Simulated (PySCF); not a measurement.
The structure below was handed to an optimiser as a first guess. Ethanethiol (intended: SMILES CCS), flat 2D drawing taken as the geometry.

```xyz
9

C     -1.2402     0.2246     0.0000
C      0.3666    -0.2393     0.0000
S      1.9733    -0.7031     0.0000
H     -2.2856     0.5264     0.0000
H     -0.9384     1.2701     0.0000
H     -1.5419    -0.8205     0.0000
H      0.0642    -1.2866     0.0000
H      0.6689     0.8080     0.0000
H      2.9330     0.2204     0.0000
```
Charge 0, spin multiplicity 1.

**Question.** Describe the outcome of relaxing it with B3LYP-D3(BJ)/def2-SVP, restricted, density fitting (PySCF 2.14.0).

**Answer.** After 23 energy evaluations (some with an unconverged SCF) it ends as a complex of CH2SH + CH3 (closest contact H5···H8 1.8 Å). Against the intended bonding: No longer counted as bonds: C1–C2 (1.67 → 2.88 Å). The end point (Cs): saddle of order 2, 410i, 166i cm⁻¹. The lowest imaginary mode moves mainly H6, H8, H4, H5. The symmetry of the start probably held the run here. The two radical fragments are forced into a closed shell, and this restricted solution fails the external stability test (a broken-symmetry attempt fell back to the same energy), so the saddle and the energy drop below hold for the restricted surface only.
Pushed off the saddle, the structure relaxes by a further 491.2 kJ/mol and now the intended bonds are there. Newly counted as bonds: C1–C2 (2.88 → 1.52 Å). The end point (C1): minimum.

Final geometry:
```xyz
9

C     -1.0267     0.2085     0.0091
C      0.2883    -0.4152     0.4583
S      1.6106    -0.3899    -0.8170
H     -1.4057    -0.2821    -0.9002
H     -0.9019     1.2803    -0.2148
H     -1.7906     0.1173     0.7999
H      0.1582    -1.4853     0.6844
H      0.6662     0.0597     1.3770
H      1.7200     0.9571    -0.8965
```

Bonds are judged by distance (1.2 times the sum of covalent radii, 1.32 for bridging hydrogen, 1.5 where pieces are held stiffly; atoms across a flat four-ring of two O, N, S or halogen bridges, and doubly bridged s-block atoms, are not joined).
